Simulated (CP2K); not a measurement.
# triplet C3H5N: PDG

Aim: energy and forces of triplet C3H5N. 

The results are computed with CP2K 2026.2.

2 further runs of the same task are left out: 1 that didn't finish, 1 set aside as unsound or not needed.

### Step 1. The system as given

C3H5N: 9 atoms, total charge 0, spin state triplet. SMILES of the parent species: `C=CN=C`. The coordinates come from a GFN2-xTB relaxation. That shape belongs to the parent species and isn't relaxed for this state.

Bond lengths: C1–C2 1.327 Å, C2–N3 1.381 Å, N3–C4 1.259 Å, C1–H5 1.076 Å, C1–H6 1.076 Å, C2–H7 1.093 Å, C4–H8 1.080 Å, C4–H9 1.097 Å. Angles: C1–C2–N3 120.2°, C2–N3–C4 120.0°, C1–C2–H7 121.6°, N3–C2–H7 118.1°, C2–C1–H5 121.8°, C2–C1–H6 120.4°, N3–C4–H8 118.5°, N3–C4–H9 124.3°, H5–C1–H6 117.7°, H8–C4–H9 117.2°.

### Step 2. Energy and gradient at PDG

The input, calc.inp:

```
&FORCE_EVAL
  METHOD QUICKSTEP
  &DFT
    MULTIPLICITY 3
    UNRESTRICTED_KOHN_SHAM T
    &QS
      METHOD PDG
      EPS_DEFAULT 1.0E-10
      &SE
        &COULOMB
          CUTOFF [angstrom] 50
          RC_RANGE [angstrom] 0
        &END COULOMB
        &EXCHANGE
          CUTOFF [angstrom] 50
          RC_RANGE [angstrom] 0
        &END EXCHANGE
      &END SE
    &END QS
    &POISSON
      PERIODIC NONE
      POISSON_SOLVER ANALYTIC
    &END POISSON
    &SCF
      SCF_GUESS ATOMIC
      EPS_SCF 1.0E-06
      MAX_SCF 100
      ADDED_MOS 2
      &DIAGONALIZATION
        ALGORITHM STANDARD
      &END DIAGONALIZATION
      &MIXING
        METHOD DIRECT_P_MIXING
        ALPHA 0.4
      &END MIXING
    &END SCF
    &PRINT
      &MOMENTS
        PERIODIC F
        REFERENCE COM
        MAX_MOMENT 1
      &END MOMENTS
      &MO ON
        ENERGIES T
        OCCUPATION_NUMBERS T
        NDIGITS 6
        &EACH
          QS_SCF 0
        &END EACH
        ADD_LAST NUMERIC
      &END MO
      &HIRSHFELD OFF
      &END HIRSHFELD
    &END PRINT
  &END DFT
  &SUBSYS
    &CELL
      ABC 18 20 19.7
      PERIODIC NONE
    &END CELL
    &COORD
      C     -0.284590     1.488610    -0.843190
      C      0.154510     0.301960    -0.441830
      N     -0.381510    -0.294130     0.682920
      C      0.050960    -1.410860     1.071080
      H      0.114370     1.975900    -1.715050
      H     -1.059390     1.996470    -0.296190
      H      0.941930    -0.230740    -0.981650
      H     -0.385640    -1.854550     1.953060
      H      0.849360    -1.972650     0.570850
    &END COORD
    &TOPOLOGY
      &CENTER_COORDINATES
      &END CENTER_COORDINATES
    &END TOPOLOGY
  &END SUBSYS
  &PRINT
    &FORCES ON
    &END FORCES
  &END PRINT
&END FORCE_EVAL
&GLOBAL
  PROJECT calc
  RUN_TYPE ENERGY_FORCE
  PRINT_LEVEL MEDIUM
&END GLOBAL
```

Command:

```bash
$ OMP_NUM_THREADS=1 cp2k.psmp calc.inp > calc.out
```

The program printed:

```text
CP2K| version string:                                       CP2K version 2026.2
[...]
 GLOBAL| Method name                                                        CP2K
[...]
 GLOBAL| Run type                                                   ENERGY_FORCE
[...]
                             - Atoms:                                          9
[...]
                             - Spherical basis functions:                     21
[...]
 Number of electrons:                                                         12
[...]
     1 P_Mix/Diag. 0.40E+00    0.0     0.31297578       -15.5498087587 -1.55E+01
[...]
    23 DIIS/Diag.  0.19E-06    0.0     0.00000068       -22.0074963604 -1.85E-11
  *** SCF run converged in    23 steps ***
  Core-core repulsion energy [eV]:                           1298.33166724500393
  Core Hamiltonian energy [eV]:                              -913.02311354867606
  Two-electron integral energy [eV]:                        -1968.32596976378045
  Electronic energy [eV]:                                   -1897.18609843056629
  Total energy [eV]:                                         -598.85443118556236
  Atomic reference energy [eV]:                               602.73215985019101
  Heat of formation [kcal/mol]:                                89.42255443472806
[...]
 SE_DIPOLE| Moment [Debye]         -1.27253742       0.85721900       0.83488318
 SE_DIPOLE| Derivative [a.u.]       0.00000000       0.00000000       0.00000000
 ENERGY| Total FORCE_EVAL ( QS ) energy [hartree]            -22.007496360436640
 FORCES| Atomic forces [hartree/bohr]
 FORCES|   Atom     x               y               z               |f|
 FORCES|      1 -6.21258001E-02  1.60527463E-01 -5.08984512E-02   1.79497448E-01
 FORCES|      2  5.08056589E-02 -1.70804310E-01  7.24741258E-02   1.92374182E-01
 FORCES|      3 -2.46785583E-02  9.26307355E-02 -4.49637974E-02   1.05883084E-01
 FORCES|      4  3.36255694E-02 -8.70646793E-02  3.00975431E-02   9.80652813E-02
 FORCES|      5  2.80900374E-04  5.79904678E-03 -4.97182210E-03   7.64374670E-03
 FORCES|      6 -5.86387248E-03  9.55123732E-03 -4.71555912E-04   1.12175532E-02
 FORCES|      7  1.00657184E-02 -3.52782562E-03 -9.57233839E-03   1.43315702E-02
 FORCES|      8 -1.44399980E-03 -3.12932302E-03  4.10378527E-03   5.35899725E-03
 FORCES|      9 -6.65616456E-04 -3.98234533E-03  4.20251088E-03   5.82779695E-03
 FORCES| Sum     1.38777878E-17 -4.57966998E-16  4.64905892E-16
 FORCES| Total atomic force                                       6.52735668E-16
[...]
```

It took 0.3 s on 1 thread of Arm Neoverse V1, shared host.

### Step 3. Results

Level: PDG.

```
                                                  quantity          value
                                              total energy   -22.00750 Eh
   dipole moment (of the density that the program reports)         1.75 D
HOMO energy (Hartree–Fock orbitals) (highest over α and β)       -7.92 eV
 LUMO energy (Hartree–Fock orbitals) (lowest over α and β)       -2.06 eV
                 heat of formation at this unrelaxed shape  89.4 kcal/mol
                                  largest force on an atom     9.892 eV/Å
```
